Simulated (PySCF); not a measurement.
Lewis adducts of Al(H)3. Isolated molecules, 0 K electronic values unless said otherwise. One relaxed conformer stands for each flexible species; it need not be the lowest. Strings in code marks are SMILES.

Method: PBE-D3(BJ)/def2-TZVP // B3LYP-D3(BJ)/def2-SVP run with PySCF 2.14.0. All candidates: neutral, multiplicity 1. Excitations are Tamm–Dancoff values on a coarser integration grid. The basis has no diffuse functions, so Rydberg states are missing or too high.

```json
{
 "HOMO–LUMO gap": "4.96 eV",
 "S1 excitation (TDA)": "5.00 eV",
 "LUMO": "-1.19 eV"
}
```

Problem. Name which member has these values.
A) `C#N`
B) `CC#N`
C) [Al(H)3(NH3)]
D) [Al(H)3(O(CH3)2)]

Solution. C, [Al(H)3(NH3)]. The others give `CC#N`: 7.79 eV, 7.79 eV, -0.28 eV; `C#N`: 8.05 eV, 8.05 eV, -0.94 eV; [Al(H)3(O(CH3)2)]: 5.39 eV, 5.48 eV, -0.72 eV
